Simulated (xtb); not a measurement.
# C4H5F (SMILES C#CC(C)F) at GFN2-xTB (ALPB hexadecane, etemp 5000 K, surface grid tight)

Wanted: the charge distribution of C4H5F. 

The calculation is run with xtb 6.7.1.

2 further runs of the same task are left out: 2 set aside as unsound or not needed.

### 1 The system as given

The species is C4H5F (10 atoms), meant as a singlet with charge 0. SMILES: `C#CC(C)F`. All atoms were displaced at random from a relaxed shape.

Bond lengths: C1–C2 1.412 Å, C2–C3 1.352 Å, C3–C4 1.295 Å, C3–F5 1.314 Å, C1–H6 1.065 Å, C3–H7 0.986 Å, C4–H8 0.957 Å, C4–H9 1.178 Å, C4–H10 1.243 Å. Some angles: C1–C2–C3 150.7°, C2–C3–C4 126.3°, C2–C3–F5 93.3°, C4–C3–F5 110.4°, C2–C1–H6 155.7°, C2–C3–H7 112.6°, C4–C3–H7 114.3°, F5–C3–H7 91.0°, C3–C4–H8 120.8°, C3–C4–H9 115.1°.

### 2 Energy and one-electron properties at GFN2-xTB (ALPB hexadecane, etemp 5000 K, surface grid tight)

File xtb.inp:

```
$chrg 0
$spin 0
$scc
   guess=gasteiger
$gbsa
   gbsagrid=tight
$end
```

File input.sdf:

```

     RDKit          3D

 10  9  0  0  0  0  0  0  0  0999 V2000
   -1.6265    1.5163   -0.0869 C   0  0  0  0  0  0  0  0  0  0  0  0
   -0.3815    0.9682   -0.4664 C   0  0  0  0  0  0  0  0  0  0  0  0
    0.5779    0.0240   -0.3414 C   0  0  1  0  0  0  0  0  0  0  0  0
    0.5295   -1.0217    0.4217 C   0  0  0  0  0  0  0  0  0  0  0  0
    0.5034   -0.3272   -1.6059 F   0  0  0  0  0  0  0  0  0  0  0  0
   -2.3868    2.2606   -0.0447 H   0  0  0  0  0  0  0  0  0  0  0  0
    1.4848    0.3850   -0.4774 H   0  0  0  0  0  0  0  0  0  0  0  0
    1.1993   -1.7022    0.3621 H   0  0  0  0  0  0  0  0  0  0  0  0
    0.3479   -0.7985    1.5637 H   0  0  0  0  0  0  0  0  0  0  0  0
   -0.4850   -1.7352    0.5015 H   0  0  0  0  0  0  0  0  0  0  0  0
  2  1  3  0
  3  2  1  0
  4  3  1  0
  5  3  1  0
  6  1  1  0
  3  7  1  6
  8  4  1  0
  9  4  1  0
 10  4  1  0
M  END
$$$$
```

Run with:

```console
$ xtb input.sdf --cma --input xtb.inp --fod --alpb hexadecane --parallel 1 | tee run.log
```

Log:

```text
* xtb version 6.7.1
[...]
      * Solvation model:               ALPB
        Solvent                        hexadecane
[...]
        Solvent mass                       8.6180E+01 g/mol
[...]
          :  # basis functions                  25          :
[...]
          :  # electrons                        28          :
[...]
          :  Hamiltonian                  GFN2-xTB          :
[...]
          :  net charge                          0          :
          :  unpaired electrons                  0          :
[...]
   *** convergence criteria satisfied after 10 iterations ***
[...]
         ::                     SUMMARY                     ::
         :::::::::::::::::::::::::::::::::::::::::::::::::::::
         :: total energy             -15.577621707483 Eh    ::
         :: total w/o Gsasa/hb       -15.573684553536 Eh    ::
         :: gradient norm              0.568230416843 Eh/a0 ::
         :: HOMO-LUMO gap              3.820717458778 eV    ::
         ::.................................................::
         :: SCC energy               -15.841587164496 Eh    ::
         :: -> isotropic ES            0.017954796966 Eh    ::
         :: -> anisotropic ES          0.002374936121 Eh    ::
         :: -> anisotropic XC          0.000648335062 Eh    ::
         :: -> dispersion             -0.004472715539 Eh    ::
         :: -> Gsolv                  -0.005121641678 Eh    ::
         ::    -> Gelec               -0.001184487731 Eh    ::
         ::    -> Gsasa               -0.008334081026 Eh    ::
         ::    -> Ghb                  0.000000000000 Eh    ::
         ::    -> Gshift               0.004396927079 Eh    ::
[...]
        14        1.9792           -0.3876053             -10.5473 (HOMO)
        15        0.0264           -0.2471965              -6.7266 (LUMO)
[...]
     #   Z          covCN         q      C6AA      α(0)
     1   6 C        1.907    -0.118    34.405     9.473
     2   6 C        2.233    -0.040    31.290     9.059
     3   6 C        3.676     0.189    17.807     6.046
     4   6 C        3.727    -0.100    22.508     6.774
     5   9 F        1.068    -0.263    11.902     4.076
     6   1 H        0.927     0.089     1.888     2.149
     7   1 H        0.931     0.100     1.780     2.086
     8   1 H        0.930     0.079     1.987     2.204
     9   1 H        0.900     0.040     2.447     2.448
    10   1 H        0.850     0.024     2.696     2.573
[...]
     #   Z sym  total        # sym  WBO       # sym  WBO       # sym  WBO
 ---------------------------------------------------------------------------
     1   6 C    3.834 --     2 C    2.728     6 H    0.964
     2   6 C    3.861 --     1 C    2.728     3 C    1.051
     3   6 C    3.907 --     4 C    1.054     2 C    1.051     7 H    0.911
                             5 F    0.856
     4   6 C    3.975 --     3 C    1.054     8 H    0.970     9 H    0.957
                            10 H    0.947
     5   9 F    0.989 --     3 C    0.856
     6   1 H    0.991 --     1 C    0.964
     7   1 H    0.988 --     3 C    0.911
     8   1 H    0.993 --     4 C    0.970
     9   1 H    0.998 --     4 C    0.957
    10   1 H    0.999 --     4 C    0.947
 ---------------------------------------------------------------------------
molecular dipole:
                 x           y           z       tot (Debye)
 q only:       -0.453       0.514       0.440
   full:       -0.490       0.589       0.423       2.224
molecular quadrupole (traceless):
[...]
          | TOTAL ENERGY              -15.577621707483 Eh   |
          | GRADIENT NORM               0.568230416843 Eh/α |
          | HOMO-LUMO GAP               3.820717458778 eV   |
           -------------------------------------------------
[...]
```

Standard error:

```text
normal termination of xtb
```

It also wrote fod:

```text
0.03223702
    0.02750661
    0.00087324
    0.00119583
    0.00256509
    0.00026497
    0.00104787
    0.00014783
    0.00008481
    0.00032616
```

Wall time 0.072 s (1 thread of Intel Xeon Platinum 8259CL at 2.50GHz (Skylake/Cascade Lake), shared host).

Atomic charges (e):

```tsv
atom	Mulliken
C1	-0.118
C2	-0.040
C3	+0.189
C4	-0.100
F5	-0.263
H6	+0.089
H7	+0.100
H8	+0.079
H9	+0.040
H10	+0.024
```

### 3 Results

Level: GFN2-xTB (ALPB hexadecane, etemp 5000 K, surface grid tight).

| quantity | value |
| --- | --- |
| total energy | -15.57762 Eh |
| dipole moment | 2.22 D |
| HOMO energy | -10.55 eV |
| LUMO energy | -6.73 eV |
| HOMO–LUMO gap | 3.82 eV |
| dispersion energy | -11.74 kJ/mol |
| solvent term in the energy | -13.4 kJ/mol |
| mean polarisability (D4 model) | 46.9 bohr³ |

Mulliken charges run from -0.26 on F5 to +0.19 on C3.
